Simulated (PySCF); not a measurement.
# NH3: NMR shifts at several levels of theory

Aim: compute the NMR shifts of NH3 (`N`) at several levels, and see how far they spread and what each costs.

Computed with PySCF 2.14.0, with density-fitted response routines of our own, on a single molecule in the gas phase. Atoms are numbered from 0 throughout.

## Step 1: Starting geometry

4 atoms, charge 0, multiplicity 1; geometry from: GFN2-xTB.

Bonds of the start (Å): N0–H1 1.01, N0–H2 1.01, N0–H3 1.01.

## Step 2: NMR shieldings: mPW1PW91/3-21G

What the job is given:

```
{"job": {"kind": "nmr", "xc": "mPW1PW91", "basis": "3-21G", "pop": false}, "charge": 0, "multiplicity": 1}
N      0.005567     0.002694     0.269341
H      0.924501    -0.196064    -0.106804
H     -0.630350    -0.700539    -0.086466
H     -0.289484     0.898682    -0.098925
```

Method: GIAO mPW1PW91/3-21G NMR shielding, non-relativistic, gas phase.

Run with:

```
$ OMP_NUM_THREADS=1 python probes_run.py task.json out
```

One launch serves the whole session: the jobs run in the order shown.

Log:

```text
coarse grid: 2928 points
cycle   1  E = -56.1900985406  dE = -9.915e-02  |g| = 3.453e-01  |ddm| = 1.440e+00
cycle   2  E = -56.1866397703  dE =  3.459e-03  |g| = 3.815e-01  |ddm| = 4.936e-01
cycle   3  E = -56.2161594427  dE = -2.952e-02  |g| = 4.962e-03  |ddm| = 2.543e-01
cycle   4  E = -56.2161652055  dE = -5.763e-06  |g| = 4.749e-04  |ddm| = 5.456e-03
final grid: 27112 points
cycle   5  E = -56.2138463954  dE = -3.714e-06  |g| = 2.974e-03  |ddm| = 4.130e-03
cycle   6  E = -56.2138459390  dE =  4.564e-07  |g| = 3.429e-03  |ddm| = 4.365e-03
cycle   7  E = -56.2138482360  dE = -2.297e-06  |g| = 4.368e-05  |ddm| = 2.103e-03
cycle   8  E = -56.2138482370  dE = -1.041e-09  |g| = 2.277e-06  |ddm| = 1.480e-04
cycle   9  E = -56.2138482370  dE = -6.224e-12  |g| = 1.823e-07  |ddm| = 1.491e-05
converged SCF energy = -56.2138482370

GIAO shielding tensors (ppm)
atom      isotropic    diamagn.    paramagn.     s11        s22        s33       span
  0 N      268.360     314.889     -46.529    240.903    282.076    282.101     41.198
  1 H       33.600      30.805       2.795     27.860     29.492     43.448     15.588
  2 H       33.597      30.803       2.794     27.859     29.490     43.442     15.584
  3 H       33.598      30.803       2.795     27.859     29.490     43.444     15.584
```

Wall time 0.2 s (1 thread, shared host).

Shifts follow as δ = σ(reference) − σ, with reference shieldings (ppm) from runs at the same level and on the same kind of geometry: ¹H TMS 33.30, ¹⁵N NH3 268.4. The references are single molecules in the gas phase, so shifts against H2O, NH3, PH3, H3PO4 or CFCl3 are not on the usual liquid scales and can be off by tens of ppm. This molecule is itself the reference for ¹⁵N, where its shift is zero by definition. Atoms listed in one row are averaged.

```
     atoms             environment  σ (ppm)  δ (ppm)
H1, H2, H3  hydrogen on a nitrogen    33.60    -0.30
        N0  nitrogen bonded to 3 H    268.4      0.0
```

## Step 3: Shielding tensors: WP04/3-21G

What the job is given:

```
{"job": {"kind": "nmr", "xc": "WP04", "basis": "3-21G", "pop": false}, "charge": 0, "multiplicity": 1}
N      0.005567     0.002694     0.269341
H      0.924501    -0.196064    -0.106804
H     -0.630350    -0.700539    -0.086466
H     -0.289484     0.898682    -0.098925
```

Method: GIAO WP04/3-21G NMR shielding, non-relativistic, gas phase.

Log:

```text
coarse grid: 2928 points
cycle   1  E = -57.5303048478  dE = -7.287e-02  |g| = 5.384e-01  |ddm| = 1.464e+00
cycle   2  E = -57.4958834506  dE =  3.442e-02  |g| = 6.673e-01  |ddm| = 8.107e-01
cycle   3  E = -57.5899643190  dE = -9.408e-02  |g| = 8.534e-03  |ddm| = 4.737e-01
cycle   4  E = -57.5899839281  dE = -1.961e-05  |g| = 8.834e-04  |ddm| = 1.120e-02
cycle   5  E = -57.5899840749  dE = -1.467e-07  |g| = 1.045e-04  |ddm| = 6.655e-04
final grid: 27112 points
cycle   6  E = -57.5872116776  dE = -1.603e-06  |g| = 4.448e-03  |ddm| = 4.836e-03
cycle   7  E = -57.5872089930  dE =  2.685e-06  |g| = 5.804e-03  |ddm| = 6.715e-03
cycle   8  E = -57.5872156671  dE = -6.674e-06  |g| = 2.606e-05  |ddm| = 3.654e-03
cycle   9  E = -57.5872156673  dE = -1.757e-10  |g| = 1.364e-06  |ddm| = 3.317e-05
converged SCF energy = -57.5872156673

GIAO shielding tensors (ppm)
atom      isotropic    diamagn.    paramagn.     s11        s22        s33       span
  0 N      256.106     316.421     -60.314    230.357    268.968    268.993     38.636
  1 H       33.585      30.938       2.648     28.110     29.982     42.663     14.553
  2 H       33.583      30.936       2.646     28.109     29.980     42.658     14.549
  3 H       33.583      30.936       2.647     28.110     29.981     42.660     14.549
```

Run time: 0.2 s. Hardware: 1 thread, shared host.

In short: δ N0 0.0, H1 -0.11 ppm (means over like atoms).

## Step 4: Nuclear shieldings: B97-2/3-21G

What the job is given:

```
{"job": {"kind": "nmr", "xc": "B97-2", "basis": "3-21G", "pop": false}, "charge": 0, "multiplicity": 1}
N      0.005567     0.002694     0.269341
H      0.924501    -0.196064    -0.106804
H     -0.630350    -0.700539    -0.086466
H     -0.289484     0.898682    -0.098925
```

Level: GIAO B97-2/3-21G NMR shielding, non-relativistic, gas phase.

Log:

```text
coarse grid: 2928 points
cycle   1  E = -56.1827664530  dE = -9.705e-02  |g| = 3.515e-01  |ddm| = 1.443e+00
cycle   2  E = -56.1770577820  dE =  5.709e-03  |g| = 3.996e-01  |ddm| = 5.159e-01
cycle   3  E = -56.2097726622  dE = -3.271e-02  |g| = 4.558e-03  |ddm| = 2.711e-01
cycle   4  E = -56.2097775731  dE = -4.911e-06  |g| = 5.188e-04  |ddm| = 5.189e-03
final grid: 27112 points
cycle   5  E = -56.2092659131  dE = -4.084e-06  |g| = 2.564e-03  |ddm| = 4.160e-03
cycle   6  E = -56.2092654996  dE =  4.135e-07  |g| = 3.024e-03  |ddm| = 3.953e-03
cycle   7  E = -56.2092673070  dE = -1.807e-06  |g| = 3.927e-05  |ddm| = 1.893e-03
cycle   8  E = -56.2092673077  dE = -7.235e-10  |g| = 1.833e-06  |ddm| = 1.190e-04
converged SCF energy = -56.2092673077

GIAO shielding tensors (ppm)
atom      isotropic    diamagn.    paramagn.     s11        s22        s33       span
  0 N      267.110     314.961     -47.852    239.929    280.687    280.712     40.783
  1 H       33.662      30.878       2.785     27.964     29.620     43.403     15.439
  2 H       33.660      30.876       2.784     27.963     29.618     43.398     15.435
  3 H       33.660      30.876       2.784     27.963     29.619     43.399     15.436
```

It took 0.2 s on 1 thread, shared host.

Key values: δ N0 0.0, H1 -0.28 ppm (means over like atoms).

## Step 5: Nuclear shieldings: BHandHLYP/3-21G

What the job is given:

```
{"job": {"kind": "nmr", "xc": "BHandHLYP", "basis": "3-21G", "pop": false}, "charge": 0, "multiplicity": 1}
N      0.005567     0.002694     0.269341
H      0.924501    -0.196064    -0.106804
H     -0.630350    -0.700539    -0.086466
H     -0.289484     0.898682    -0.098925
```

Level: GIAO BHandHLYP/3-21G NMR shielding, non-relativistic, gas phase.

Log:

```text
coarse grid: 2928 points
cycle   1  E = -56.1732491524  dE = -1.193e-01  |g| = 2.899e-01  |ddm| = 1.433e+00
cycle   2  E = -56.1815772675  dE = -8.328e-03  |g| = 2.366e-01  |ddm| = 3.457e-01
cycle   3  E = -56.1924541365  dE = -1.088e-02  |g| = 9.603e-03  |ddm| = 1.517e-01
cycle   4  E = -56.1924865932  dE = -3.246e-05  |g| = 1.323e-03  |ddm| = 1.346e-02
cycle   5  E = -56.1924882219  dE = -1.629e-06  |g| = 2.127e-04  |ddm| = 5.443e-03
final grid: 27112 points
cycle   6  E = -56.1910019152  dE = -7.569e-07  |g| = 1.412e-03  |ddm| = 2.130e-03
cycle   7  E = -56.1910020277  dE = -1.126e-07  |g| = 1.242e-03  |ddm| = 1.754e-03
cycle   8  E = -56.1910023227  dE = -2.950e-07  |g| = 3.433e-05  |ddm| = 7.307e-04
cycle   9  E = -56.1910023238  dE = -1.079e-09  |g| = 3.967e-06  |ddm| = 1.442e-04
cycle  10  E = -56.1910023238  dE = -1.950e-11  |g| = 2.969e-07  |ddm| = 2.462e-05
converged SCF energy = -56.1910023238

GIAO shielding tensors (ppm)
atom      isotropic    diamagn.    paramagn.     s11        s22        s33       span
  0 N      268.812     314.704     -45.892    242.274    282.068    282.094     39.819
  1 H       33.648      30.828       2.821     27.872     29.560     43.512     15.640
  2 H       33.646      30.825       2.820     27.871     29.558     43.507     15.636
  3 H       33.646      30.826       2.820     27.872     29.559     43.509     15.637
```

Run time: 0.2 s. Hardware: 1 thread, shared host.

Key values: δ N0 0.0, H1 -0.14 ppm (means over like atoms).

## Step 6: NMR shieldings: CAM-B3LYP/3-21G

What the job is given:

```
{"job": {"kind": "nmr", "xc": "CAM-B3LYP", "basis": "3-21G", "pop": false}, "charge": 0, "multiplicity": 1}
N      0.005567     0.002694     0.269341
H      0.924501    -0.196064    -0.106804
H     -0.630350    -0.700539    -0.086466
H     -0.289484     0.898682    -0.098925
```

Level: GIAO CAM-B3LYP/3-21G NMR shielding, non-relativistic, gas phase.

Log:

```text
coarse grid: 2928 points
cycle   1  E = -56.1748994911  dE = -1.141e-01  |g| = 3.207e-01  |ddm| = 1.436e+00
cycle   2  E = -56.1815894266  dE = -6.690e-03  |g| = 2.920e-01  |ddm| = 3.948e-01
cycle   3  E = -56.1979317148  dE = -1.634e-02  |g| = 7.592e-03  |ddm| = 1.772e-01
cycle   4  E = -56.1979527816  dE = -2.107e-05  |g| = 1.164e-03  |ddm| = 1.136e-02
cycle   5  E = -56.1979535429  dE = -7.613e-07  |g| = 1.524e-04  |ddm| = 3.161e-03
final grid: 27112 points
cycle   6  E = -56.1960831812  dE = -1.330e-06  |g| = 1.903e-03  |ddm| = 2.784e-03
cycle   7  E = -56.1960832661  dE = -8.488e-08  |g| = 1.831e-03  |ddm| = 2.314e-03
cycle   8  E = -56.1960838974  dE = -6.313e-07  |g| = 3.510e-05  |ddm| = 1.046e-03
cycle   9  E = -56.1960838986  dE = -1.252e-09  |g| = 5.998e-06  |ddm| = 1.566e-04
cycle  10  E = -56.1960838987  dE = -5.295e-11  |g| = 5.493e-07  |ddm| = 4.401e-05
converged SCF energy = -56.1960838987

GIAO shielding tensors (ppm)
atom      isotropic    diamagn.    paramagn.     s11        s22        s33       span
  0 N      268.748     313.889     -45.141    241.464    282.377    282.403     40.939
  1 H       33.582      30.780       2.802     27.822     29.554     43.370     15.547
  2 H       33.579      30.778       2.802     27.821     29.552     43.365     15.543
  3 H       33.580      30.778       2.802     27.822     29.552     43.366     15.544
```

Wall time 0.2 s (1 thread, shared host).

This run: δ N0 0.0, H1 -0.25 ppm (means over like atoms).

## Step 7: NMR shieldings: wB97X-D/3-21G

What the job is given:

```
{"job": {"kind": "nmr", "xc": "wB97X-D", "basis": "3-21G", "pop": false}, "charge": 0, "multiplicity": 1}
N      0.005567     0.002694     0.269341
H      0.924501    -0.196064    -0.106804
H     -0.630350    -0.700539    -0.086466
H     -0.289484     0.898682    -0.098925
```

Level: GIAO wB97X-D/3-21G NMR shielding, non-relativistic, gas phase.

Log:

```text
coarse grid: 2928 points
cycle   1  E = -56.1920989717  dE = -1.321e-01  |g| = 3.169e-01  |ddm| = 1.436e+00
cycle   2  E = -56.2027614787  dE = -1.066e-02  |g| = 2.486e-01  |ddm| = 3.461e-01
cycle   3  E = -56.2144862169  dE = -1.172e-02  |g| = 1.213e-02  |ddm| = 1.469e-01
cycle   4  E = -56.2145300756  dE = -4.386e-05  |g| = 1.126e-03  |ddm| = 1.402e-02
cycle   5  E = -56.2145309151  dE = -8.395e-07  |g| = 1.916e-04  |ddm| = 3.035e-03
final grid: 27112 points
cycle   6  E = -56.2134007104  dE = -1.782e-05  |g| = 5.199e-03  |ddm| = 9.936e-03
cycle   7  E = -56.2134025178  dE = -1.807e-06  |g| = 4.607e-03  |ddm| = 6.019e-03
cycle   8  E = -56.2134064346  dE = -3.917e-06  |g| = 1.767e-04  |ddm| = 2.466e-03
cycle   9  E = -56.2134064685  dE = -3.391e-08  |g| = 3.664e-05  |ddm| = 8.422e-04
cycle  10  E = -56.2134064706  dE = -2.060e-09  |g| = 1.992e-06  |ddm| = 2.832e-04
cycle  11  E = -56.2134064706  dE = -2.913e-12  |g| = 8.215e-08  |ddm| = 9.456e-06
converged SCF energy = -56.2134064706

GIAO shielding tensors (ppm)
atom      isotropic    diamagn.    paramagn.     s11        s22        s33       span
  0 N      269.119     315.463     -46.345    241.810    282.763    282.783     40.973
  1 H       33.578      30.879       2.700     27.824     29.449     43.462     15.638
  2 H       33.576      30.877       2.699     27.823     29.448     43.457     15.634
  3 H       33.577      30.877       2.700     27.824     29.448     43.458     15.634
```

Run time: 0.2 s. Hardware: 1 thread, shared host.

In short: δ N0 0.0, H1 -0.22 ppm (means over like atoms).

(Continued in part 2 of 2.)
